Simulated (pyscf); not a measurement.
**Elimination: Cl–GeH(Cl)–Ge(Cl)(Cl)–Cl → Cl–Ge(Cl)=Ge(Cl)–Cl + hydrogen chloride (HCl)**

Gas phase, singlet surface, charge 0. Bonds broken: Ge2–H8, Cl4–Ge5. Bonds formed: Cl4–H8. Optimised with ωB97X-D3(BJ)/def2-SVP in PySCF.

Transition state (Å):

```xyz
8

Cl     2.6227     0.0041    -1.8439
Ge     0.6022     0.7110    -1.5283
Cl     0.6653     2.8141    -2.0327
Cl    -1.5375    -0.6466     0.4037
Ge     0.3752     0.7224     1.0337
Cl    -0.5869     2.2122     2.2364
Cl     1.3542    -0.5881     2.4179
H     -0.9044    -0.2977    -0.9540
```

One imaginary mode, 890i cm⁻¹; descent along it reached the two sides named, in the forms told below.

| bond | change | reactant side (Å) | saddle | product side |
|---|---|---|---|---|
| Ge2–H8 | breaks | 1.526 | 1.902 | 3.1 |
| Cl4–Ge5 | breaks | 2.138 | 2.435 | 2.9 |
| Cl4–H8 | forms | 3.8 | 1.538 | 1.290 |

Electronic energies relative to the reactant's lowest minimum found (eV):

```tsv
level	barrier	reaction energy	reverse barrier
ωB97X-D3(BJ)/def2-TZVP	2.08	+2.12	-0.04
PBE/def2-TZVP	1.26	+1.22	0.04
r²SCAN/def2-TZVP	1.61	+1.66	-0.05
B3LYP-D3(BJ)/def2-TZVP	1.57	+1.39	0.18
PBE0-D3(BJ)/def2-TZVP	1.69	+1.77	-0.08
M06-2X/def2-TZVP	1.96	+1.92	0.04
ωB97M-D3(BJ)/def2-TZVP	1.86	+1.68	0.19
HF/def2-TZVP	2.71	+2.07	0.63
```

With ωB97M-D3(BJ)/def2-TZVP energies and thermal terms (ideal gas, 1 atm, RRHO with modes under 100 cm⁻¹ raised to 100, one conformer, R ln 2 for chiral ones without a mode under 150 cm⁻¹), in eV:

```
T (K)   ΔH‡   ΔG‡     ΔH     ΔG
-----  ----  ----  -----  -----
298    1.75  1.74  +1.63  +1.14
600    1.74  1.74  +1.61  +0.64
900    1.73  1.74  +1.58  +0.17
1200   1.71  1.75  +1.54  -0.30
```

On the product side the descent ends in a complex, 0.33 eV under the separated species and 0.29 eV under the saddle at ωB97X-D3(BJ)/def2-TZVP. At ωB97X-D3(BJ)/def2-TZVP, r²SCAN, PBE0-D3(BJ) the saddle lies under the separated products, which points to a path from their complex (located at ωB97X-D3(BJ) alone), and parting the products costs more than the saddle. This saddle turned up in a search for another step; its sides and bond changes are read from the two ends of the descent. This is the saddle that the search found; another between the same sides may lie lower. Elements up to Kr have no core potential and no relativistic terms here.
